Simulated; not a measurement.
Input for the program: R-SVWN5/def2-TZVPP on CH5N (SMILES CN), a point of a torsion scan.

Input:
```yaml
crystal:
  periodic: [false, false, false]
  atoms:
    - {symbol: C, position_ang: [-0.57651193, 0.05853652, -0.03133986]}
    - {symbol: N, position_ang: [0.87048166, -0.12324177, -0.07312836]}
    - {symbol: H, position_ang: [-1.11523247, -0.60141191, -0.71827493]}
    - {symbol: H, position_ang: [-0.84611147, 1.08926179, -0.25216454]}
    - {symbol: H, position_ang: [-0.92450491, -0.17218400, 0.97973230]}
    - {symbol: H, position_ang: [1.32499129, 0.63129544, -0.57051089]}
    - {symbol: H, position_ang: [1.12152733, -0.99901219, -0.51240798]}
basis:
  gaussian:
    orbitals: def2-TZVPP
hamiltonian:
  xc: {name: SVWN5}
scf: {lower_state_search: off}
```

Output:

```
WARN dft: RAYON_NUM_THREADS=1 ignored (pool sized by the plan → 1); use --threads N
Functional definition: SVWN5
these checks for a lower state are left out or cut short: stability, starts, cluster_reference, orbital_swaps, neighbouring_geometries, increment
integrals: 0.03 GiB planned
630 factors; their error is unknown
mean field: 0.32 GiB planned
mean field evaluation 1: about -2575.0760 eV, gradient 7.3e1 eV
mean field evaluation 2: about -2549.4885 eV, gradient 1.2e2 eV
mean field evaluation 4: about -2586.0374 eV, gradient 9.8e0 eV
mean field evaluation 8: about -2586.2265 eV, gradient 2.4e-2 eV
mean field evaluation 16: about -2586.2119 eV, gradient 1.5e-5 eV
mean field -2586.21192845 eV, -95.0415353731 hartree, gradient 1.8e-6 eV, S^2 0.000000; 0 other end points of the search recorded, 0 dependent functions left out
reference -2586.21195773 eV, -95.0415364491 hartree; 9, 9 occupied and 123, 123 virtual orbitals, 630 factors
Total energy: -2586.21195773 eV, -95.0415364491 hartree
Checks for a lower state left out: stability, starts, cluster_reference, orbital_swaps, neighbouring_geometries, increment
```

Self-consistency was reached.

Cost: very roughly 0.8 core-seconds.
